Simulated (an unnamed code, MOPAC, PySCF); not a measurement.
Pair of molecules: CH4 (SMILES C) (first 5 atoms) with C2H6 (SMILES CC); geometry from B3LYP-D3(BJ)/def2-TZVP, rigid monomers moved along the line of their centres of mass till C1···H9 is 3.48 Å.
(charge 0, multiplicity 1):
```xyz
13

C     -0.02753     0.02288     0.12921
H     -0.98491    -0.49550     0.09257
H      0.26732     0.31150    -0.87885
H     -0.11932     0.91198     0.75091
H      0.72671    -0.63828     0.55383
C     -0.39067    -0.66000     4.39002
C      0.43592     0.62236     4.36394
H      0.20624    -1.50986     4.72761
H     -0.77776    -0.90172     3.39866
H     -1.24420    -0.56820     5.06491
H      0.82183     0.86661     5.35577
H     -0.16034     1.47180     4.02422
H      1.29020     0.53042     3.69055
```

Interaction energies are E(AB) − E(A) − E(B) at the monomers' geometry in the complex; basis-set methods are counterpoise corrected. Rows marked so take none.

Cores are frozen in the correlated methods. Rows in 3-21G, 6-311+G**, 6-31G* carry no dispersion term and start afresh at each structure (6-31G* with six Cartesian d functions). MP2/6-31G* freezes PySCF's default core. The state that AM1, PM7 reach isn't checked; PM7 holds dispersion and hydrogen-bond terms.

Programs: the unnamed code with Gaussian orbitals; MOPAC for AM1, PM7 (differences of heats of formation); PySCF for 3-21G rows, 6-311+G** rows, 6-31G* rows, the dispersion terms.

Other levels give for the interaction energy: PBE/def2-TZVPPD -0.26; B3LYP/def2-TZVPPD 0.19; B3LYP-D3(BJ)/def2-TZVPPD -0.57; wB97M-V/def2-TZVPPD -0.54; CCSD(T)/aug-cc-pVDZ -0.53 kcal/mol.

Q: What do these common cheap choices give for the same quantity: AM1, PM7, HF/3-21G (no counterpoise), BP86/6-31G* (no counterpoise), B3LYP/3-21G (no counterpoise), B3LYP/6-31G*, B3LYP/6-311+G** (no counterpoise), MP2/6-31G* (no counterpoise)?

A: AM1 0.09; PM7 -0.62; HF/3-21G (no counterpoise) -0.10; BP86/6-31G* (no counterpoise) 0.34; B3LYP/3-21G (no counterpoise) -0.12; B3LYP/6-31G* 0.22; B3LYP/6-311+G** (no counterpoise) 0.19; MP2/6-31G* (no counterpoise) -0.37 kcal/mol. They span -0.62 to 0.34 kcal/mol.
